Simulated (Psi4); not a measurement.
# wB97X-V/def2-TZVPP run of SiH2O (oxosilane)

What is the vertical ionisation energy of SiH2O (oxosilane) at wB97X-V/def2-TZVPP? 

The calculation is run with Psi4 1.11.

## (1) The system as given

The species is SiH2O (4 atoms), meant as a singlet with charge 0. As SMILES, `O=[SiH2]`. The shape is that of a PBE0-D4/def2-TZVP optimisation.

Bond lengths: O1–Si2 1.516 Å, Si2–H3 1.485 Å, Si2–H4 1.486 Å. Angles: O1–Si2–H3 124.0°, O1–Si2–H4 124.0°, H3–Si2–H4 111.9°.

## (2) The energy at wB97X-V/def2-TZVPP

h2osi.xyz

```xyz
4
H2OSi
O     -0.283200     0.413500     1.469500
Si    -0.006700     0.009800     0.034900
H      0.439900    -1.346000    -0.376200
H     -0.150000     0.922700    -1.128300
```

h2osi.py

```python
import psi4

psi4.set_memory(2200000000)
psi4.set_num_threads(1)
psi4.set_output_file('psi4.out', False)

with open('h2osi.xyz') as f:
    atoms = ''.join(f.readlines()[2:])
molecule = psi4.geometry('0 1\n' + atoms + 'symmetry c1')

psi4.set_options({
    'basis': 'def2-TZVPP',
    'puream': True,
    'e_convergence': 1e-09,
    'd_convergence': 1e-08,
    'scf_type': 'pk',
    'dft_radial_points': 99,
    'dft_spherical_points': 590,
})

result = psi4.energy("wb97x-v")
print(f'total energy {result:.8f} hartree = {result * 27.211386:.5f} eV')
for k, v in sorted(psi4.core.scalar_variables().items()):
    print(f'{k:45s} {v:18.10f}')
```

The run is started by

```bash
python h2osi.py
```

psi4.out:

```text
[...]
  Running in c1 symmetry.
[...]
  Nuclear repulsion =   52.484789994440831
[...]
  Multiplicity = 1
[...]
  Nalpha       = 12
  Nbeta        = 12
[...]
    Number of basis functions: 101
[...]
   @RKS iter   1:  -365.64566295656277   -5.06064e-01   7.64526e-03 DIIS/ADIIS
[...]
   @RKS iter  11:  -365.87046740423898   -1.77351e-11   4.28473e-09 DIIS
[...]
    Orbital Energies [Eh]
    ---------------------
    Doubly Occupied:
       1A    -66.175098     2A    -19.175647     3A     -5.426596
       4A     -3.782010     5A     -3.773788     6A     -3.772521
       7A     -1.053149     8A     -0.644023     9A     -0.507191
      10A     -0.461231    11A     -0.425689    12A     -0.393659
[...]
  @RKS Final Energy:  -365.87046740423898
   => Energetics <=
    Nuclear Repulsion Energy =             52.4847899944408312
    One-Electron Energy =                -610.5038922773018157
    Two-Electron Energy =                 214.2542557460615171
    DFT Exchange-Correlation Energy =     -22.2062199944709953
    Empirical Dispersion Energy =           0.0000000000000000
    VV10 Nonlocal Energy =                  0.1005991270314362
    Total Energy =                       -365.8704674042390366
[...]
 Multipole Moments:
 ------------------------------------------------------------------------------------
     Multipole            Electronic (a.u.)      Nuclear  (a.u.)        Total (a.u.)
 ------------------------------------------------------------------------------------
 L = 1.  Multiply by 2.5417464519 to convert [e a0] to [Debye]
 Dipole X            :         -0.1797499            0.4532372            0.2734874
 Dipole Y            :          0.2625037           -0.6618064           -0.3993026
 Dipole Z            :          0.9334094           -2.3521705           -1.4187611
 Magnitude           :                                                    1.4990400
[...]
```

The script printed:

```text
total energy -365.87046740 hartree = -9955.84251 eV
CURRENT ENERGY                                   -365.8704674042
CURRENT REFERENCE ENERGY                         -365.8704674042
DD SOLVATION ENERGY                                 0.0000000000
DFT FUNCTIONAL TOTAL ENERGY                      -365.8704674042
DFT TOTAL ENERGY                                 -365.8704674042
DFT VV10 ENERGY                                     0.1005991270
DFT XC ENERGY                                     -22.2062199945
GRID ELECTRONS ALPHA                               11.9999999945
GRID ELECTRONS BETA                                11.9999999945
GRID ELECTRONS TOTAL                               23.9999999889
NUCLEAR REPULSION ENERGY                           52.4847899944
ONE-ELECTRON ENERGY                              -610.5038922773
PCM POLARIZATION ENERGY                             0.0000000000
PE ENERGY                                           0.0000000000
SCF ITERATION ENERGY                             -365.8704674042
SCF ITERATIONS                                     11.0000000000
SCF TOTAL ENERGY                                 -365.8704674042
TWO-ELECTRON ENERGY                               214.2542557461
XC GRID RADIAL POINTS                              99.0000000000
XC GRID SPHERICAL POINTS                          590.0000000000
XC GRID TOTAL POINTS                           224638.0000000000
```

Run time: 89 s. Hardware: 1 thread of Intel Xeon Platinum 8259CL at 2.50GHz (Skylake/Cascade Lake), shared host; peak memory 1.1 GiB.

## (3) The doublet cation

job.json

```json
{
 "schema_name": "qcschema_input",
 "schema_version": 1,
 "molecule": {
  "schema_name": "qcschema_molecule",
  "schema_version": 2,
  "symbols": ["O", "Si", "H", "H"],
  "geometry": [-0.53517044, 0.78140175, 2.77695254, -0.01266117, 0.01851932, 0.06595144, 0.83129052, -2.54357136, -0.71091497, -0.28345892, 1.7436503, -2.13217799],
  "molecular_charge": 1,
  "molecular_multiplicity": 2,
  "fix_symmetry": "c1",
  "fix_com": true,
  "fix_orientation": true
 },
 "driver": "energy",
 "model": {
  "method": "wb97x-v",
  "basis": "def2-TZVPP"
 },
 "keywords": {
  "reference": "uks",
  "puream": true,
  "e_convergence": 1e-09,
  "d_convergence": 1e-08,
  "scf_type": "pk",
  "dft_radial_points": 99,
  "dft_spherical_points": 590,
  "maxiter": 100
 }
}
```

The run is started by

```bash
psi4 --qcschema job.json -n 1 --memory 2200MB
```

stdout:

```text
[...]
  Running in c1 symmetry.
[...]
  Nuclear repulsion =   52.484790023665980
[...]
  Multiplicity = 2
[...]
  Nalpha       = 12
  Nbeta        = 11
[...]
    Number of basis functions: 101
[...]
   @UKS iter   1:  -365.22755307094042   -8.79533e-02   6.80178e-03 DIIS/ADIIS
[...]
   @UKS iter  15:  -365.47540257559507   -1.81899e-12   2.53745e-09 DIIS
[...]
   @S^2 Observed:                7.566175600E-01
[...]
    Orbital Energies [Eh]
    ---------------------
    Alpha Occupied:
       1A    -66.479778     2A    -19.580287     3A     -5.732110
       4A     -4.087410     5A     -4.079510     6A     -4.077398
       7A     -1.454552     8A     -0.928667     9A     -0.855209
      10A     -0.812288    11A     -0.791312    12A     -0.738814
    Alpha Virtual:
      13A     -0.257409    14A     -0.177537    15A     -0.115459
      16A     -0.052002    17A     -0.003650    18A      0.016293
      19A      0.019985    20A      0.048214    21A      0.069035
      22A      0.123188    23A      0.154167    24A      0.190017
      25A      0.230183    26A      0.295682    27A      0.377049
[...]
  @UKS Final Energy:  -365.47540257559507
   => Energetics <=
    Nuclear Repulsion Energy =             52.4847900236659797
    One-Electron Energy =                -602.7196235724782127
    Two-Electron Energy =                 206.7199014649794435
    DFT Exchange-Correlation Energy =     -22.0581881421506694
    Empirical Dispersion Energy =           0.0000000000000000
    VV10 Nonlocal Energy =                  0.0977176503883325
    Total Energy =                       -365.4754025755951830
[...]
 Multipole Moments:
 ------------------------------------------------------------------------------------
     Multipole            Electronic (a.u.)      Nuclear  (a.u.)        Total (a.u.)
 ------------------------------------------------------------------------------------
 L = 1.  Multiply by 2.5417464519 to convert [e a0] to [Debye]
 Dipole X            :          3.9802233           -3.9107883            0.0694350
 Dipole Y            :         -5.8118825            5.7105634           -0.1013190
 Dipole Z            :        -20.6557880           20.2958475           -0.3599405
 Magnitude           :                                                    0.3803208
[...]
```

The result, in JSON:

```text
{
 "driver": "energy",
 "model": {
  "method": "wb97x-v",
  "basis": "def2-TZVPP"
 },
 "success": true,
 "return_result": -365.47540257559507,
 "properties": {
  "calcinfo_nbasis": 101,
  "calcinfo_nmo": 101,
  "calcinfo_nalpha": 12,
  "calcinfo_nbeta": 11,
  "calcinfo_natom": 4,
  "nuclear_repulsion_energy": 52.48479002366598,
  "return_energy": -365.47540257559507,
  "scf_one_electron_energy": -602.7196235724782,
  "scf_two_electron_energy": 206.71990146497944,
  "scf_vv10_energy": 0.09771765038833252,
  "scf_xc_energy": -22.05818814215067,
  "scf_dipole_moment": [0.0694349848201461, -0.10131903834688494, -0.35994051458010645],
  "scf_total_energy": -365.47540257559507,
  "scf_iterations": 15
 }
}
```

Run time: 2.2 min. Hardware: 1 thread of Intel Xeon Platinum 8259CL at 2.50GHz (Skylake/Cascade Lake), shared host; peak memory 1.1 GiB.

## (4) Summary of results

Level: wB97X-V/def2-TZVPP.

| quantity | value |
| --- | --- |
| singlet SiH2O: total energy | -365.87047 Eh |
| singlet SiH2O: dipole moment | 3.81 D |
| singlet SiH2O: HOMO energy | -10.71 eV |
| singlet SiH2O: LUMO energy | -0.04 eV |
| singlet SiH2O: HOMO–LUMO gap | 10.67 eV |
| doublet cation: total energy | -365.47540 Eh |
| doublet cation: HOMO energy (highest over α and β) | -20.10 eV |
| doublet cation: LUMO energy (lowest over α and β) | -10.88 eV |
| doublet cation: ⟨S²⟩ | 0.757 |
| vertical ionisation energy (to the doublet cation) | 10.750 eV |

**Reading.** The vertical ionisation energy comes to 10.75 eV (1037 kJ/mol). The negative HOMO energy of the first species, 10.71 eV, lies 0.04 eV below that difference.
